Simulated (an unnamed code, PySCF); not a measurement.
## What different calculations give for CH2Cl2 (SMILES ClCCl)

**Molecular properties.** Dipole moment: 1.79 D (HF/def2-TZVPD, PySCF) [1]. Dipole moment: 1.57 D (PBE/def2-TZVPD, PySCF) [1]. Dipole moment: 1.59 D (PBE/def2-TZVPD, PySCF) [2]. Dipole moment: 1.65 D (PBE0/def2-TZVPD, PySCF) [2]. Highest occupied level: -12.12 eV (HF/def2-TZVPD, PySCF) [1]. Highest occupied level: -7.35 eV (PBE/def2-TZVPD, PySCF) [2]. Highest occupied level: -7.33 eV (PBE/def2-TZVPD, PySCF) [1]. Highest occupied level: -8.77 eV (PBE0/def2-TZVPD, PySCF) [2]. Mean static polarisability: 41.1 bohr³ (HF/def2-TZVPD, PySCF) [1]. Mean static polarisability: 44.9 bohr³ (PBE/def2-TZVPD, PySCF) [1]. Mean static polarisability: 45.1 bohr³ (PBE/def2-TZVPD, PySCF) [2]. Mean static polarisability: 43.4 bohr³ (PBE0/def2-TZVPD, PySCF) [2]. Orbital gap: 13.87 eV (HF/def2-TZVPD, PySCF) [1]. Orbital gap: 5.85 eV (PBE/def2-TZVPD, PySCF) [2]. Orbital gap: 5.92 eV (PBE/def2-TZVPD, PySCF) [1]. Orbital gap: 8.28 eV (PBE0/def2-TZVPD, PySCF) [2]. Atomisation energy: 372.2 kcal/mol (CCSD(T)/CBS(cc-pV(Q+d)Z,cc-pV(5+d)Z) + [CCSDT(Q) - CCSD(T)]/cc-pV(D+d)Z + core + X2C, the unnamed code) [3].

[1] gas phase, geometry PBE0-D3(BJ)/def2-TZVP. [2] gas phase, geometry r2SCAN-D4/def2-TZVP. [3] electronic, to ground-state atoms. No spin-orbit coupling.

Levels differ between rows, so values are not all on one footing.
